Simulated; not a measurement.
Reactions of C4H4F2, SMILES `FC1(F)C=CC1`.

Isolated molecules relaxed with PBE0-D4/def2-TZVP; ΔE leaves out vibrations. CBS: MP2 limit from def2 TZ/QZ plus the TZ coupled-cluster correction, frozen cores. This one scheme is used for every species, atoms too. Double bonds are as drawn, so ΔE can hold a change between cis and trans. DFT in def2-TZVPP. No spin–orbit coupling; open shells (•) take unrestricted orbitals. Spin–orbit coupling would lower the free atoms: a little for C, F. One conformer a species, not always the lowest.

| reaction | ωB97X-V (eV) | CCSD(T)/def2-SVP (eV) |
| --- | --- | --- |
| `FC1(F)C=CC1` → `C=C(F)/C=C/F` | 0.03 | -0.07 |
| `FC1(F)C=CC1` → 4 C• + 2 F• + 4 H• | 44.73 | 42.73 |
| `FC1(F)C=CC1` → `C=C/C(F)=C\F` | 0.26 | 0.10 |
| `FC1(F)C=CC1` + H₂ → `FC1C=CC1` + H–F | -0.49 | -0.43 |
| `FC1(F)C=CC1` → `C=CC=C(F)F` | -0.05 | -0.21 |
| `FC1(F)C=CC1` → `CC#CC(F)F` | 0.48 | 0.33 |

Question: Give the CCSD(T)/CBS values in the same order. (Best estimate.)

Answer: the program gave: -0.06, 44.53, 0.15, -0.64, -0.13, 0.36 eV.

Largest T1 diagnostic: 0.012, for `C=C(F)/C=C/F`.

Wall-clock times of runs on species here (2 to 10 atoms): PBE0-D4/def2-TZVPP single point (8 runs), 0.05 to 3.7 s each; CCSD(T)/def2-TZVPP single point (8 runs), 0.1 s to 3 min each. They ran on 2 to 4 threads of various AMD EPYC, Arm Neoverse and Intel Xeon processors (where recorded). Some hosts were shared, so the times are rough. The program was a development build.
